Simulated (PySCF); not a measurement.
PySCF input:

```python
from pyscf import gto, scf, dft

mol = gto.M(
    atom='''
    C     1.01507197   -0.58561759    0.00621102
    C     2.42102843   -0.10465548    0.00237052
    C     0.03438900    0.59146367   -0.00567664
    H     0.81158166   -1.19058228    0.89273520
    H     0.81257307   -1.20754575   -0.86872628
    Cl   -1.68292060    0.01861049   -0.00112644
    H     2.92912026    0.11926184   -0.92547672
    H     2.92807801    0.13709513    0.92630458
    H     0.15218135    1.21766313    0.87507589
    H     0.15317941    1.20058596   -0.89819258
    ''',
    basis='def2-tzvpd',
    charge=0,
    spin=1,
    verbose=4,
)

mf = dft.UKS(mol, xc='tpssh').density_fit(auxbasis='def2-universal-jkfit')
mf.grids.level = 3
mf.conv_tol = 1e-9
mf.max_cycle = 100
mf.max_memory = 1500
mf.kernel()
if not mf.converged:
    mf = mf.newton()
    mf.kernel(mf.make_rdm1())
for _ in range(2):
    mo, _, stable, _ = mf.stability(return_status=True)
    if stable:
        break
    mf.kernel(mf.make_rdm1(mo, mf.mo_occ))
mf.analyze()
```

Q: What final total energy does it print?

A: -578.15555 Eh (TPSSh/def2-TZVPD).

It need not be the lowest isomer of its formula.
